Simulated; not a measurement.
Input file for the program: R-CCSD(T)/aug-cc-pVDZ on C4H6 (SMILES C=CC=C) with ghost functions.

Input:
```yaml
crystal:
  periodic: [false, false, false]
  atoms:
    - {symbol: C, position_ang: [1.09910355, 1.29968290, 3.00008969]}
    - {symbol: C, position_ang: [0.65173654, 0.10779031, 3.41371388]}
    - {symbol: C, position_ang: [-0.74075762, -0.19416526, 3.69429671]}
    - {symbol: C, position_ang: [-1.16855147, -1.38834535, 4.10384994]}
    - {symbol: H, position_ang: [0.42491955, 2.13661415, 2.85918803]}
    - {symbol: H, position_ang: [2.15003538, 1.47817703, 2.81686489]}
    - {symbol: H, position_ang: [1.35872335, -0.70497850, 3.55593901]}
    - {symbol: H, position_ang: [-1.45151355, 0.61465860, 3.55338177]}
    - {symbol: H, position_ang: [-2.21393584, -1.57858769, 4.30459442]}
    - {symbol: H, position_ang: [-0.48181858, -2.21412474, 4.24808733]}
basis:
  gaussian:
    orbitals: aug-cc-pVDZ
    ghost_atoms:
      - {symbol: F, position_ang: [0.53604699, 0.01968501, 0.24787363]}
      - {symbol: H, position_ang: [0.65458952, 0.24954340, 1.14775097]}
magnetization: {spin_polarized: false}
correlation: {method: ccsd_t, electrons: outside_noble_gas}
scf: {lower_state_search: off}
```

The log:

```
WARN dft: RAYON_NUM_THREADS=1 ignored (pool sized by the plan → 1); use --threads N
Functional definition: HF
these checks for a lower state are left out or cut short: stability, starts, cluster_reference, orbital_swaps, neighbouring_geometries, increment
integrals: 0.67 GiB planned
1670 factors; integrals over basis functions are off by at most 8.3e-4 eV
mean field: 0.51 GiB planned
mean field evaluation 1: about -4212.8611 eV, gradient 3.3e1 eV
mean field evaluation 2: about -4212.8612 eV, gradient 3.3e1 eV
mean field evaluation 4: about -4216.1183 eV, gradient 3.4e0 eV
mean field evaluation 8: about -4216.1584 eV, gradient 7.8e-5 eV
mean field -4216.15835357 eV, -154.9409616791 hartree, gradient 1.2e-6 eV, S^2 0.000000; 0 other end points of the search recorded, 0 dependent functions left out
4 core orbitals not correlated
reference -4216.15835357 eV, -154.9409616791 hartree; 11, 11 occupied and 163, 163 virtual orbitals, 1670 factors
second order -15.08892521 eV of doubles, -0.00000000 eV of singles
coupled cluster: 2.16 GiB planned
cycle   1  -15.74903289 eV  change   -6.6e-1 eV  update   8.7e-2
cycle   2  -16.19457786 eV  change   -4.5e-1 eV  update   3.0e-2
cycle   3  -16.28830652 eV  change   -9.4e-2 eV  update   1.4e-2
cycle   4  -16.28943811 eV  change   -1.1e-3 eV  update   4.6e-3
cycle   5  -16.29029269 eV  change   -8.5e-4 eV  update   1.6e-3
cycle   6  -16.29039855 eV  change   -1.1e-4 eV  update   4.6e-4
cycle   7  -16.29030988 eV  change    8.9e-5 eV  update   1.9e-4
cycle   8  -16.29033372 eV  change   -2.4e-5 eV  update   9.2e-5
cycle   9  -16.29032074 eV  change    1.3e-5 eV  update   3.4e-5
cycle  10  -16.29030151 eV  change    1.9e-5 eV  update   1.3e-5
perturbative correction -0.66730871 eV, -0.0245231426 hartree
Total energy: -4233.11596379 eV, -155.5641423602 hartree
Checks for a lower state left out: stability, starts, cluster_reference, orbital_swaps, neighbouring_geometries, increment
```

The calculation finished and met its thresholds.

Cost: around 30 core-seconds (rough).
